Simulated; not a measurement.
**Two structures of AlBH3Si−**

We compare a, a singlet given by its coordinates, with b, a singlet given by its coordinates. Both are isolated ions in the gas phase, relaxed with PBE0-D3(BJ)/def2-SVPD.

a (Å):

```xyz
6

Al   -0.0069    1.8560   -0.4058
B    -0.9030    0.4606   -1.5789
Si   -1.7206   -0.8114   -2.5891
H    -0.9004    0.6894   -2.8876
H     0.0923    1.7608    1.2131
H     0.7154    3.2242   -0.9079
```

Close contacts (Å): Al1–B2 2.03, B2–Si3 1.82, Al1–H5 1.62, Al1–H6 1.63, B2–H4 1.33, Si3–H4 1.74.

b (Å):

```tsv
atom	x (Å)	y (Å)	z (Å)
Al	-0.1518	2.2834	-1.9468
B	-1.4752	0.8763	-1.2451
Si	0.2764	0.5531	-0.5312
H	-2.6164	0.4578	-1.2389
H	0.8344	-0.5118	0.4188
H	0.4341	3.5656	-2.7531
```

Close contacts (Å): Al1–B2 2.06, Al1–Si3 2.28, B2–Si3 1.92, Al1–H6 1.62, B2–H4 1.22, Si3–H5 1.53.

Energies in hartree; the thermal terms are from PBE0-D3(BJ)/def2-SVPD harmonic frequencies (ideal gas, rigid rotor, one conformer each, 298.15 K, 1 atm) and include the zero-point energy:

|  | a | b |
| --- | --- | --- |
| E, CCSD(T)/def2-SVPD | −557.341145 | −557.346624 |
| E, MP2/def2-SVPD | −557.285499 | −557.293067 |
| E, MP2/def2-TZVPPD | −557.538707 | −557.548689 |
| zero-point energy | 0.023648 | 0.025402 |
| H(298 K) − E | 0.030124 | 0.031143 |
| G(298 K) − E | −0.004851 | −0.001533 |

Task: Correct the CCSD(T) difference for the basis set by the MP2 change, then work out ΔE, ΔE₀, ΔH and ΔG for a → b in kJ/mol (1 Eh = 2625.50 kJ/mol) and the equilibrium ratio [b]/[a].

Result: 1. Differences b − a: CCSD(T) −0.005479, MP2 in the small set −0.007568, MP2 in the large set −0.009982 Eh.
2. ΔE = −0.005479 + (−0.009982 − (−0.007568)) = −0.007893 Eh = −20.72 kJ/mol.
3. ΔE₀ = ΔE + ΔZPE = −0.007893 + (+0.001754) Eh = −16.12 kJ/mol.
4. ΔH = ΔE + (+0.001019) Eh = −18.05 kJ/mol.
5. ΔG = ΔE + (+0.003318) Eh = −12.01 kJ/mol, so ΔS = (ΔH − ΔG)/T = −20.2 J/(mol K).
6. kT = 0.9442 mEh, so K = [b]/[a] = exp(−ΔG/kT) = exp(+4.85) ≈ 130.

Structure b is favoured at this temperature. An error of 4 kJ/mol in ΔG would change K by a factor of 5. Mirror images and further conformers aren't counted.

Other levels gave ΔE = −38.0 (PBE0-D3(BJ)/def2-SVPD); −12.6 (HF/def2-SVPD); −19.9 (MP2/def2-SVPD); −14.4 (CCSD(T)/def2-SVPD) kJ/mol. The correlated steps freeze 11 core orbitals. Programs: an electronic-structure code.

Time and hardware: 10 timed runs behind this (inputs of 6 atoms) needed 4.5 to 99 s of wall time each (median 13 s), on one thread of Intel Xeon Platinum 8259CL (Skylake/Cascade Lake). Launch command: `dft run input.yaml --threads 1 --pin off --max-ram 2610MiB --events-out events.jsonl --progress --plain --runs-dir runs`. The hosts were shared with other jobs. The program was a development build.
